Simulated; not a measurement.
Input file:

```yaml
crystal:
  periodic: [false, false, false]
  atoms:
    - {symbol: F, position_ang: [0.000000, 0.000000, 0.000000]}
    - {symbol: Mg, position_ang: [0.000000, 0.000000, 1.804000]}
basis:
  gaussian: {orbitals: def2-SVP}
total_charge: -1
magnetization: {spin_polarized: false}
correlation: {method: sc_nevpt2, electrons: outside_noble_gas}
```

```sh
$ dft run in.yaml --threads 1 --pin off --events-out ev --progress --plain --max-ram 2393MiB
```

Problem. One thing in this input was set wrong on purpose, beside settings that are merely unusual. What is the gravest fault, and what does the program do?

Solution. Method needs an active space. How the run ends: refused.
```
Error: this correlation method needs an active space: name one as the reference
```

The CCSD(T)/def2-SVP run behind this (2 atoms in its input) lasted 0.03 s of wall time on one thread of Arm Neoverse V2. The host was shared with other jobs. The program was a development build.
